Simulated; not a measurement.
Debugging a ladder of methods at one geometry of CH3ClSi, SMILES [SiH3][C]Cl (the DFT code, driven from Python).

`ch3clsi.xyz`
```text
6

Si   -0.55090    0.00670   -0.03010
C     1.06120   -0.91600   -0.21800
Cl    2.41340    0.16340    0.19100
H    -0.69470    0.46590    1.35950
H    -1.66840   -0.88700   -0.36860
H    -0.56070    1.16690   -0.93370
```

`run_methods.py`:
```python
'''One geometry of CH3ClSi, method by method.'''

import dft as az

ch3clsi = az.Crystal.molecule_from_extxyz('ch3clsi.xyz')

calculation = (
    ch3clsi
    .basis(gaussian='cc-pVDZ')  # the orbital basis, by name
    .spin('collinear', total=2)  # spin-polarised run
)

methods = ['mp2', 'ccsd', 'ccsd_t']
reports = [calculation.correlation(m).run(threads=1, pin='off').report for m in methods]
print(f'Hartree-Fock reference {reports[0]["reference_energy_ev"] / 27.211386246:.6f} Ha')
best = reports[-1]['free_energy_ev'] - reports[-1]['reference_energy_ev']
for method, each in zip(methods, reports):
    gained = each['free_energy_ev'] - each['reference_energy_ev']
    print(f'{method:8s} total {each["free_energy_ev"] / 27.211386246:.6f} Ha  correlation {gained:9.4f} eV  ({100 * gained / best:.1f} % of the last)')
```

```console
$ python run_methods.py
Traceback (most recent call last):
  File "run_methods.py", line 9, in <module>
    .basis(gaussian='cc-pVDZ')  # the orbital basis, by name
     ^^^^^
AttributeError: 'Crystal' object has no attribute 'basis'
```

What is wrong, and how is it mended?

The fault: settings are called on the crystal, without .calculation(). The correction:

```diff
--- before
+++ after
@@ -7,3 +7,3 @@
 calculation = (
-    ch3clsi
+    ch3clsi.calculation()
     .basis(gaussian='cc-pVDZ')  # the orbital basis, by name
```

With that change:

```console
$ python run_methods.py
Hartree-Fock reference -787.949644 Ha
mp2      total -788.270658 Ha  correlation   -8.7352 eV  (84.5 % of the last)
ccsd     total -788.319544 Ha  correlation  -10.0655 eV  (97.3 % of the last)
ccsd_t   total -788.329741 Ha  correlation  -10.3430 eV  (100.0 % of the last)
```

Reading the output:
- Total energies depend on the basis set; only differences at equal settings carry meaning.
- The geometry is a force-field or estimated start, not a minimum of this method, and the basis set is short of its limit. A lower total doesn't mark the better method: functionals have no common bound, and MP2 and coupled cluster aren't variational.
- The species is open-shell (spin multiplicity 3).
- Inner cores stay frozen, so this is valence correlation.
- For Al to Cl the sets with a tight d function, cc-pV(X+d)Z, are usual.
- The whole script took 11 s on 1 thread of Intel(R) Xeon(R) Processor @ 2.30GHz, on a shared host, peak memory 0.32 GiB.
